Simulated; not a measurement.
**How far each method lies from UCCSDT(Q) for AlBHS⁺, triplet**

Geometry: that of the AlBHS, quartet, kept fixed.

```yaml
atoms:
  - { symbol: Al, position_ang: [0.0000, 0.1820, 1.3064] }
  - { symbol: S, position_ang: [0.0000, 0.3386, -1.0104] }
  - { symbol: B, position_ang: [0.0000, -1.2347, -0.2243] }
  - { symbol: H, position_ang: [0.0000, -2.4023, -0.4225] }
```

Basis cc-pVDZ. Correlated methods freeze the noble-gas cores, which leaves 12 electrons in 44 orbitals. R marks a restricted (for open shells ROHF) determinant, U an unrestricted one.

Full CI isn't at hand for all of this; UCCSDT(Q) serves as the reference, and is uncertain by the last step of the cluster series or more. The frozen core follows each run's orbitals, which can shift R against U totals by a few meV.

The UHF ⟨S²⟩ is 2.021, the T1 diagnostic (RCCSD) is 0.0299 and the largest doubles amplitude (RCCSD) is 0.052. The T1 diagnostic (UCCSD) is 0.0257.

**Question.** From what is known of these methods and the diagnostics, rank them by the size of their error in total energy against UCCSDT(Q) in cc-pVDZ, smallest first (an estimate: the text doesn't fix the numbers).
A. RHF
B. UMP2
C. RCCSDT
D. RCCSDT(Q)
E. RCCSD

**Answer.** D (4 meV), C (28 meV), E (392 meV), B (1144 meV), A (7459 meV).

All errors are against UCCSDT(Q) in cc-pVDZ. Within each family the higher level lies nearer, as is usual though not guaranteed.

Timing: 116 timed runs behind this (inputs of 4 atoms) took 0.82 s to 1.7 min of wall time each (median 5.5 s), on one thread of Intel Xeon at 2.6 GHz. Among them: CCSD(T)/cc-pVDZ (14 runs), 4.5 to 12 s each; CCSDT(Q)/cc-pVDZ (14 runs), 42 s to 1.7 min each. Launch command: `dft run in.yaml --threads 1 --pin off --events-out ev --progress --plain --max-ram 2393MiB`. This isn't a like-for-like benchmark. The hosts were shared, and the program was a development build.
